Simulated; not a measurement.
# CH3O: ladder of basis sets, by script

A script is to give a ladder of basis sets; the system is CH3O. SMILES: C[O].

All numbers are computed with an electronic-structure code through its Python package. The levels of theory stand in the script.

## 1. The system

Bond lengths: C1–O2 1.312 Å, C1–H3 1.115 Å, C1–H4 1.104 Å, C1–H5 1.115 Å. Angles: O2–C1–H3 110.5°, O2–C1–H4 115.1°, O2–C1–H5 110.6°, H3–C1–H4 109.5°, H3–C1–H5 100.5°, H4–C1–H5 109.7°.

No structure file is read: the coordinates are typed or built in the script.

## 2. The code

run_basis.py

```python
import dft as az


def main() -> None:
    geometry_ang = [
        ("C", (0.00383, 0.03014, -0.0268)),
        ("O", (0.98901, -0.81084, -0.233)),
        ("H", (-0.97637, -0.5006, -0.06471)),
        ("H", (-0.02025, 0.89941, -0.7071)),
        ("H", (0.00378, 0.38189, 1.03162)),
    ]
    system = az.Crystal.molecule()
    for symbol, xyz in geometry_ang:
        system = system.atom(symbol, xyz)

    job = system.calculation().correlation("mp2").spin("collinear", total=1)

    energies = {}
    for basis in ["cc-pVDZ", "cc-pVTZ"]:
        r = job.basis(gaussian=basis).run().report
        size = r["n_frozen"] + r["n_occupied"][0] + r["n_virtual"][0]
        energies[basis] = (r["reference_energy_ev"] / 27.211386246, r["free_energy_ev"] / 27.211386246)
        print(f"{basis:14s} {size:4d} orbitals  reference {energies[basis][0]:14.6f} Ha  total {energies[basis][1]:14.6f} Ha")

    small, large = (energies[b][1] - energies[b][0] for b in ("cc-pVDZ", "cc-pVTZ"))
    limit = (3 ** 3 * large - 2 ** 3 * small) / (3 ** 3 - 2 ** 3)
    print(f"correlation energy: {small:.6f} and {large:.6f} Ha, extrapolated {limit:.6f} Ha")
    print(f"share caught by the larger set: {100 * large / limit:.1f} %")


if __name__ == "__main__":
    main()
```

## 3. Running it

Launch:

```bash
$ python run_basis.py
```

Log:

```text
cc-pVDZ          43 orbitals  reference    -114.425531 Ha  total    -114.713344 Ha
cc-pVTZ         102 orbitals  reference    -114.461708 Ha  total    -114.831050 Ha
correlation energy: -0.287813 and -0.369342 Ha, extrapolated -0.403670 Ha
share caught by the larger set: 91.5 %
```

It took 2.1 s on 1 thread of Arm Neoverse V2, shared host; peak memory 0.19 GiB.

## 4. The engine's runs

From the records of these 2 runs:

```tsv
run	basis	energy (eV)	<S²>	iterations in all	CPU time (s)
1	cc-pVDZ	-3121.5091	0.76	56	0.32
2	cc-pVTZ	-3124.7121	0.76	44	1.4
```

Correlation energies (total less mean field):

```tsv
basis	correlation (eV)	share of the last	miss against the last (eV)	CPU time (s)
cc-pVDZ	-7.832	77.9 %	+2.219	0.32
cc-pVTZ	-10.050	100.0 %	+0.000	1.4
```

## 5. What came out

```
                       quantity         value
extrapolated correlation energy  -0.403670 Ha
                  runs compared             2
   correlation energy, last run    -10.050 eV
```

Against cc-pVDZ: cc-pVTZ -117.7 mHa. The last step alone is -117.71 mHa. What to keep in mind:
- The drop along the ladder measures the basis error, and is no property of the molecule.
- The geometry is a force-field or estimated start, not a minimum of this method, and the last set is no limit. Much of the fall in a total is atomic energy, which cancels in bond and reaction energies.
- The species is open-shell (spin multiplicity 2).
- Inner cores stay frozen, so this is valence correlation.
- An extrapolation from small basis sets is rough.
